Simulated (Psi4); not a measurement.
**C4H6 (cyclobutene): MP2/def2-SVP**

Aim: the vertical ionisation energy of C4H6 (cyclobutene) at MP2/def2-SVP, from 2 runs. The job is set up through a Python script.

The calculation is run with Psi4 1.11.

1 further run of the same task is left out (set aside as unsound or not needed).

**1. The structure to begin with**

C4H6 has 10 atoms, charge 0, and is taken as a singlet. SMILES: `C1=CCC1`. The coordinates come from a PBE0-D4/def2-TZVP relaxation.

Bond lengths: C1–C2 1.334 Å, C2–C3 1.508 Å, C1–C4 1.508 Å, C3–C4 1.558 Å, C1–H5 1.084 Å, C2–H6 1.084 Å, C3–H7 1.093 Å, C3–H8 1.094 Å, C4–H9 1.093 Å, C4–H10 1.094 Å. Some angles: C1–C2–C3 94.3°, C2–C1–C4 94.3°, C2–C3–C4 85.7°, C1–C4–C3 85.7°, C1–C2–H6 133.5°, C3–C2–H6 132.2°, C2–C1–H5 133.5°, C4–C1–H5 132.2°, C2–C3–H7 115.8°, C2–C3–H8 115.8°.

**2. A single-point energy at MP2/def2-SVP**

File run.py:

```python
import psi4

psi4.set_memory('1600 MB')
psi4.set_num_threads(1)
psi4.set_output_file('psi4.out', False)

m = psi4.geometry("""
0 1
C
C 1 1.333982
C 2 1.507674 1 94.26591
C 1 1.507607 2 94.26845 3 0.00118
H 1 1.084159 2 133.51316 3 179.99815
H 2 1.08414 1 133.51628 5 -0.00824
H 3 1.093406 2 115.83891 6 64.45008
H 3 1.093513 7 108.57941 2 132.35043
H 4 1.093439 1 115.84018 5 64.44595
H 4 1.093532 9 108.5793 1 132.35309
symmetry c1
no_reorient
no_com
""")

psi4.set_options({
    'basis': 'def2-SVP',
    'puream': True,
    'e_convergence': 1e-09,
    'd_convergence': 1e-08,
    'scf_type': 'pk',
    'num_frozen_docc': 4,
    'mp2_type': 'conv',
})

energy_value = psi4.energy('mp2', molecule=m)
print('E =', round(energy_value, 9))
```

Run with:

```
$ python run.py
```

psi4.out:

```text
[...]
  Running in c1 symmetry.
[...]
  Nuclear repulsion =  113.694945950227194
[...]
  Multiplicity = 1
[...]
  Nalpha       = 15
  Nbeta        = 15
[...]
    Number of basis functions: 86
[...]
   @RHF iter   1:  -154.69043442572172   -2.40680e-01   4.37577e-03 ADIIS/DIIS
[...]
   @RHF iter  10:  -154.78749461842918   -2.70006e-12   3.98930e-09 DIIS
[...]
    Orbital Energies [Eh]
    ---------------------
    Doubly Occupied:
       1A    -11.228855     2A    -11.227900     3A    -11.227708
       4A    -11.227000     5A     -1.143933     6A     -0.889435
       7A     -0.869304     8A     -0.699390     9A     -0.677420
      10A     -0.625989    11A     -0.538516    12A     -0.506428
      13A     -0.468011    14A     -0.459544    15A     -0.352412
[...]
  @RHF Final Energy:  -154.78749461842918
   => Energetics <=
    Nuclear Repulsion Energy =            113.6949459502271935
    One-Electron Energy =                -432.6811891605477740
    Two-Electron Energy =                 164.1987485918914160
    Total Energy =                       -154.7874946184291787
[...]
 Multipole Moments:
 ------------------------------------------------------------------------------------
     Multipole            Electronic (a.u.)      Nuclear  (a.u.)        Total (a.u.)
 ------------------------------------------------------------------------------------
 L = 1.  Multiply by 2.5417464519 to convert [e a0] to [Debye]
 Dipole X            :          0.0000027            0.0000080            0.0000107
 Dipole Y            :          1.3879253           -1.4201833           -0.0322580
 Dipole Z            :          0.0000305           -0.0000179            0.0000126
 Magnitude           :                                                    0.0322580
[...]
	SCS-MP2 Total Energy (a.u.)        :  -155.32709642361948
	SOS-MP2 Total Energy (a.u.)        :  -155.28450250504358
	SCSN-MP2 Total Energy (a.u.)       :  -155.01239050850987
[...]
	SOS-PI-MP2 Total Energy (a.u.)     :  -155.36733715281267
[...]
	MP2 Total Energy (a.u.)            :  -155.32944961300217
[...]
```

Standard output:

```text
E = -155.329449613
```

Run time: 5.1 s. Hardware: 1 thread of Intel Xeon Platinum 8488C (Sapphire Rapids), shared host; peak memory 0.41 GiB.

**3. The doublet cation at the same level**

Edit run.py of step 2 so:

```diff
@@ -6,4 +6,4 @@
 
-m = psi4.geometry("""
-0 1
+geom = psi4.geometry("""
+1 2
 C
@@ -19,4 +19,2 @@
 symmetry c1
-no_reorient
-no_com
 """)
@@ -25,2 +23,3 @@
     'basis': 'def2-SVP',
+    'reference': 'uhf',
     'puream': True,
@@ -31,5 +30,6 @@
     'mp2_type': 'conv',
+    'maxiter': 200,
 })
 
-energy_value = psi4.energy('mp2', molecule=m)
-print('E =', round(energy_value, 9))
+e, wfn = psi4.energy('mp2', return_wfn=True)
+print(f'mp2 energy: {e:.10f} Eh')
```

Run with:

```
$ python run.py
```

psi4.out:

```text
[...]
  Running in c1 symmetry.
[...]
  Nuclear repulsion =  113.694945950227208
[...]
  Multiplicity = 2
[...]
  Nalpha       = 15
  Nbeta        = 14
[...]
    Number of basis functions: 86
[...]
   @UHF iter   1:  -154.40567809513820    4.40765e-02   3.33667e-03 ADIIS/DIIS
[...]
   @UHF iter  12:  -154.48466902220895   -1.09139e-11   9.61174e-09 DIIS
[...]
   @S^2 Observed:                7.558529996E-01
[...]
    Orbital Energies [Eh]
    ---------------------
    Alpha Occupied:
       1A    -11.550330     2A    -11.548622     3A    -11.457687
       4A    -11.457247     5A     -1.449675     6A     -1.166195
       7A     -1.129089     8A     -0.962310     9A     -0.951900
      10A     -0.878130    11A     -0.823602    12A     -0.735992
      13A     -0.724075    14A     -0.708641    15A     -0.678291
    Alpha Virtual:
      16A     -0.132294    17A      0.008487    18A      0.021141
      19A      0.035726    20A      0.046415    21A      0.067948
      22A      0.095518    23A      0.128269    24A      0.129639
      25A      0.237836    26A      0.266297    27A      0.339763
[...]
  @UHF Final Energy:  -154.48466902220895
   => Energetics <=
    Nuclear Repulsion Energy =            113.6949459502272077
    One-Electron Energy =                -424.7980874628302672
    Two-Electron Energy =                 156.6184724903941401
    Total Energy =                       -154.4846690222089478
  UHF NO Occupations:
  HONO-2 :   13  A 1.9993531
  HONO-1 :   14  A 1.9989407
[...]
 Multipole Moments:
 ------------------------------------------------------------------------------------
     Multipole            Electronic (a.u.)      Nuclear  (a.u.)        Total (a.u.)
 ------------------------------------------------------------------------------------
 L = 1.  Multiply by 2.5417464519 to convert [e a0] to [Debye]
 Dipole X            :          0.0000027            0.0000080            0.0000107
 Dipole Y            :          2.0407125           -1.4201833            0.6205293
 Dipole Z            :          0.0000111           -0.0000179           -0.0000068
 Magnitude           :                                                    0.6205293
[...]
	SCS-MP2 Total Energy (a.u.)        :  -154.97252981271421
	SOS-MP2 Total Energy (a.u.)        :  -154.93480228473777
	SCSN-MP2 Total Energy (a.u.)       :  -154.68387036992453
[...]
	SOS-PI-MP2 Total Energy (a.u.)     :  -155.00982449515922
[...]
	MP2 Total Energy (a.u.)            :  -154.97296265824562
[...]
```

The script printed:

```text
mp2 energy: -154.9729626582 Eh
```

It took 5.7 s on 1 thread of Intel Xeon Platinum 8488C (Sapphire Rapids), shared host; peak memory 0.41 GiB.

**4. Outcome**

At MP2/def2-SVP, 4 core orbitals frozen:

```
                                                                  quantity          value
                                                singlet C4H6: total energy  -155.32945 Eh
                         singlet C4H6: HOMO energy (Hartree–Fock orbitals)       -9.59 eV
                         singlet C4H6: LUMO energy (Hartree–Fock orbitals)        4.75 eV
                       singlet C4H6: HOMO–LUMO gap (Hartree–Fock orbitals)       14.34 eV
                 singlet C4H6: correlation energy (4 core orbitals frozen)     -542.0 mEh
                                              doublet cation: total energy  -154.97296 Eh
doublet cation: HOMO energy (Hartree–Fock orbitals) (highest over α and β)      -18.46 eV
 doublet cation: LUMO energy (Hartree–Fock orbitals) (lowest over α and β)       -6.95 eV
               doublet cation: correlation energy (4 core orbitals frozen)     -488.3 mEh
                         doublet cation: ⟨S²⟩ of the reference determinant          0.756
                        vertical ionisation energy (to the doublet cation)       9.701 eV
```

The vertical ionisation energy comes to 9.70 eV (936 kJ/mol).
